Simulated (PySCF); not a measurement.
**C2H8N2 (1,2-dimethylhydrazine): levels of theory compared**

Wanted: a comparison of 6 runs (HF/STO-3G, B3LYP/6-31G*, PBE0/6-31G**, PBE0/def2-SVP, MP2/aug-cc-pVDZ, CCSD(T)/3-21G) of C2H8N2 (1,2-dimethylhydrazine). 

The calculation is run with PySCF 2.14.0.

**1. The molecule**

C2H8N2: 12 atoms, total charge 0, spin state singlet. As SMILES, `CNNC`. Geometry: relaxed at GFN2-xTB. This is one conformer, not always the lowest.

Bond lengths: C1–N2 1.457 Å, N2–N3 1.409 Å, N3–C4 1.456 Å, C1–H5 1.098 Å, C1–H6 1.088 Å, C1–H7 1.091 Å, N2–H8 1.017 Å, N3–H9 1.017 Å, C4–H10 1.099 Å, C4–H11 1.091 Å, C4–H12 1.088 Å. Some angles: C1–N2–N3 116.8°, N2–N3–C4 116.8°, C1–N2–H8 110.1°, N3–N2–H8 107.4°, N2–C1–H5 114.7°, N2–C1–H6 107.6°, N2–C1–H7 108.4°, N2–N3–H9 107.4°, C4–N3–H9 110.1°, N3–C4–H10 114.7°.

**2. Energy and gradient at HF/STO-3G (run 1)**

input.py

```python
from pyscf import gto

mol = gto.M(
    atom='''
C   -1.110020   0.997050  -0.221620
N   -0.864130  -0.071800   0.736770
N    0.477080  -0.462720   0.923380
C    1.224170  -0.839550  -0.268640
H   -0.875310   0.742120  -1.263930
H   -2.163920   1.261090  -0.158000
H   -0.516310   1.865090   0.069560
H   -1.390760  -0.902780   0.477500
H    0.951060   0.295740   1.408280
H    1.392400  -0.021540  -0.982890
H    0.685090  -1.641470  -0.775170
H    2.190640  -1.221240   0.054750
''',
    verbose=3,
    max_memory=1860,
    spin=0,
    basis='sto-3g',
)

hf = mol.RHF()
hf.conv_tol = 1e-10
hf.kernel()
if not hf.converged:
    hf = hf.newton().run(hf.mo_coeff, hf.mo_occ)

e_tot = hf.e_tot
print('E(%s) = %.9f' % ('HF', e_tot))
grad = hf.nuc_grad_method().kernel()
hf.analyze()
```

The run is started by

```sh
$ OMP_NUM_THREADS=1 python input.py
```

What it wrote:

```text
converged SCF energy = -186.902889773228
E(HF) = -186.902889773
--------------- RHF gradients ---------------
         x                y                z
0 C     0.0005702371    -0.0157577430     0.0196004160
1 N     0.0200371437    -0.0050584161    -0.0200166330
2 N    -0.0107650856     0.0178929867    -0.0198920658
3 C    -0.0105864875     0.0015422018     0.0231555029
4 H     0.0011958919    -0.0022044945    -0.0043034007
5 H     0.0001277302    -0.0013689726     0.0017371968
6 H     0.0018780006     0.0002306152     0.0026043473
7 H     0.0084370110     0.0132920940     0.0044010010
8 H    -0.0076838466    -0.0122962402    -0.0075970024
9 H     0.0003849131     0.0046311350    -0.0027013486
10 H    -0.0026190411    -0.0011924608     0.0010661006
11 H    -0.0009764668     0.0002892946     0.0019458860
----------------------------------------------
**** MO energy ****
MO #1   energy= -15.345286523608   occ= 2
MO #2   energy= -15.3446460584724  occ= 2
MO #3   energy= -11.0727423011997  occ= 2
MO #4   energy= -11.0726948862213  occ= 2
MO #5   energy= -1.22865301843949  occ= 2
MO #6   energy= -1.03005878154381  occ= 2
MO #7   energy= -0.887996274907322 occ= 2
MO #8   energy= -0.81951330667786  occ= 2
MO #9   energy= -0.620481162004637 occ= 2
MO #10  energy= -0.612120322177542 occ= 2
MO #11  energy= -0.569142291230518 occ= 2
MO #12  energy= -0.54481479645621  occ= 2
MO #13  energy= -0.526413903578638 occ= 2
MO #14  energy= -0.50711380872777  occ= 2
MO #15  energy= -0.472280400436238 occ= 2
MO #16  energy= -0.333210460143925 occ= 2
MO #17  energy= -0.287197020977447 occ= 2
MO #18  energy= 0.580265880793386  occ= 0
MO #19  energy= 0.611715027266955  occ= 0
MO #20  energy= 0.626537547934522  occ= 0
MO #21  energy= 0.65706153985327   occ= 0
MO #22  energy= 0.687304256525139  occ= 0
MO #23  energy= 0.695269356451604  occ= 0
MO #24  energy= 0.737991730570158  occ= 0
MO #25  energy= 0.744045281906207  occ= 0
MO #26  energy= 0.754643784263595  occ= 0
MO #27  energy= 0.781279349563026  occ= 0
MO #28  energy= 0.817080062280227  occ= 0
 ** Mulliken atomic charges  **
charge of    0C =     -0.04347
charge of    1N =     -0.16698
charge of    2N =     -0.16696
charge of    3C =     -0.04344
charge of    4H =      0.02153
charge of    5H =      0.04263
charge of    6H =      0.03657
charge of    7H =      0.10974
charge of    8H =      0.10973
charge of    9H =      0.02143
charge of   10H =      0.03656
charge of   11H =      0.04265
Dipole moment(X, Y, Z, Debye):  0.42539,  0.58751, -1.82461
```

Wall time 1.8 s (1 thread of Intel Xeon at 2.70GHz, shared host); peak memory 0.12 GiB.

**3. Energy and forces at B3LYP/6-31G(d) (Cartesian functions) (run 2)**

calc.py

```python
import pyscf.grad
from pyscf import gto, dft

mol = gto.M(
    atom='''
C   -1.110020   0.997050  -0.221620
N   -0.864130  -0.071800   0.736770
N    0.477080  -0.462720   0.923380
C    1.224170  -0.839550  -0.268640
H   -0.875310   0.742120  -1.263930
H   -2.163920   1.261090  -0.158000
H   -0.516310   1.865090   0.069560
H   -1.390760  -0.902780   0.477500
H    0.951060   0.295740   1.408280
H    1.392400  -0.021540  -0.982890
H    0.685090  -1.641470  -0.775170
H    2.190640  -1.221240   0.054750
''',
    spin=0,
    verbose=4,
    max_memory=1860,
    basis='6-31g*',
    cart=True,
)

mf = dft.RKS(mol, xc='b3lyp')
mf.grids.level = 5
mf.conv_tol = 1e-10
mf.kernel()
if not mf.converged:
    mf = mf.newton().run(mf.mo_coeff, mf.mo_occ)

e_final = mf.e_tot
print('E = %.10f Eh' % e_final)
grad = mf.Gradients().kernel()
mf.analyze()
```

The run is started by

```sh
$ OMP_NUM_THREADS=1 python calc.py
```

What it wrote:

```text
PySCF version 2.14.0

[... 95 lines left out ...]
Nuclear Repulsion Energy =             137.068869792496372
[... 11 lines left out ...]
MO #6   energy= -0.797134881001335 occ= 2
[... 9 lines left out ...]
MO #16  energy= -0.240931744767225 occ= 2
[... 9 lines left out ...]
MO #26  energy= 0.227291950035059  occ= 0
[... 9 lines left out ...]
MO #36  energy= 0.730988585463501  occ= 0
[... 9 lines left out ...]
MO #46  energy= 0.964487259415868  occ= 0
[... 9 lines left out ...]
MO #56  energy= 1.73056983820398   occ= 0
[... 9 lines left out ...]
MO #66  energy= 2.31174255345134   occ= 0
[... 9 lines left out ...]
MO #76  energy= 4.28869048851612   occ= 0
[... 91 lines left out ...]
Dipole moment(X, Y, Z, Debye):  0.35897,  0.49648, -1.54105
```

Run time: 42 s. Hardware: 1 thread of Intel Xeon at 2.70GHz, shared host; peak memory 0.78 GiB.

Runs 3 to 5 aren't shown in full; the table further down has their settings and results.

**4. A single-point energy at CCSD(T)/3-21G (run 6)**

job.py

```python
from pyscf import gto, cc

molecule = gto.M(
    atom='''
C       -1.110020       0.997050      -0.221620
N       -0.864130      -0.071800       0.736770
N        0.477080      -0.462720       0.923380
C        1.224170      -0.839550      -0.268640
H       -0.875310       0.742120      -1.263930
H       -2.163920       1.261090      -0.158000
H       -0.516310       1.865090       0.069560
H       -1.390760      -0.902780       0.477500
H        0.951060       0.295740       1.408280
H        1.392400      -0.021540      -0.982890
H        0.685090      -1.641470      -0.775170
H        2.190640      -1.221240       0.054750
''',
    basis='3-21g',
    verbose=4,
    max_memory=1860,
    spin=0,
    charge=0,
)

calc0 = molecule.RHF()
calc0.conv_tol = 1e-10
calc0.kernel()
if not calc0.converged:
    calc0 = calc0.newton().run(calc0.mo_coeff, calc0.mo_occ)

mycc = cc.CCSD(calc0, frozen=4)
mycc.kernel()
e_t = mycc.ccsd_t()
e_final = mycc.e_tot + e_t
print('E(%s) = %.9f' % ('CCSD(T)', e_final))
calc0.analyze()
```

The run is started by

```sh
$ OMP_NUM_THREADS=1 python job.py
```

What it wrote:

```text
PySCF version 2.14.0

[... 97 lines left out ...]
Nuclear Repulsion Energy =             137.068869792496372
[... 9 lines left out ...]
MO #4   energy= -11.1856965614239  occ= 2
[... 7 lines left out ...]
MO #12  energy= -0.588507506563045 occ= 2
[... 7 lines left out ...]
MO #20  energy= 0.323487663714125  occ= 0
[... 7 lines left out ...]
MO #28  energy= 0.545705128495559  occ= 0
[... 7 lines left out ...]
MO #36  energy= 1.26867381922218   occ= 0
[... 7 lines left out ...]
MO #44  energy= 1.57528518984669   occ= 0
[... 7 lines left out ...]
MO #52  energy= 3.05971162612581   occ= 0
[... 67 lines left out ...]
Dipole moment(X, Y, Z, Debye):  0.49228,  0.67994, -2.11152
```

Wall time 4.5 s (1 thread of Intel Xeon at 2.70GHz, shared host); peak memory 0.18 GiB.

**5. All runs side by side**

| run | level | Cartesian functions | integration grid | energy (Eh) | dipole moment (D) of the reference | HOMO energy (eV) | LUMO energy (eV) | wall time |
| --- | --- | --- | --- | --- | --- | --- | --- | --- |
| 1 | HF/STO-3G | no | – | -186.902890 | 1.96 | -7.82 | 15.79 | 1.8 s |
| 2 | B3LYP/6-31G* (Cartesian functions) | yes | 5 | -190.475825 | 1.66 | -5.48 | 2.24 | 42 s |
| 3 | PBE0/6-31G** (spherical functions) | no | 5 | -190.257284 | 1.68 | -5.78 | 2.60 | 42 s |
| 4 | PBE0/def2-SVP | no | 5 | -190.111022 | 1.63 | -5.83 | 1.77 | 39 s |
| 5 | MP2/aug-cc-pVDZ | no | – | -189.925758 | 1.84 | -9.72 | 0.96 | 2.5 min |
| 6 | CCSD(T)/3-21G | no | – | -188.621147 | 2.27 | -9.33 | 6.91 | 4.5 s |

**6. Summary of results**

| quantity | value |
| --- | --- |
| run 6: total energy | -188.62115 Eh |
| run 6: dipole moment (Hartree–Fock density) | 2.27 D |
| run 6: HOMO energy (Hartree–Fock orbitals) | -9.33 eV |
| run 6: LUMO energy (Hartree–Fock orbitals) | 6.91 eV |
| run 6: HOMO–LUMO gap (Hartree–Fock orbitals) | 16.24 eV |
| run 6: correlation energy (4 core orbitals frozen) | -449.7 mEh |
| run 6: (T) correction | -10.44 mEh |
| run 6: T1 diagnostic | 0.008 |

**Reading.** Over runs 1, 2, 3, 4 the dipole moment (its size) runs from 1.63 D (PBE0/def2-SVP) to 1.96 D (HF/STO-3G). The two ends differ in method and basis. Over runs 1, 2, 3, 4 the HOMO–LUMO gap runs from 7.60 eV (PBE0/def2-SVP) to 23.60 eV (HF/STO-3G). Totals of different functionals can't be ranked against each other. In run 1 the basis is minimal, so the values are rough. All runs together took 4.6 min, the longest 2.5 min.
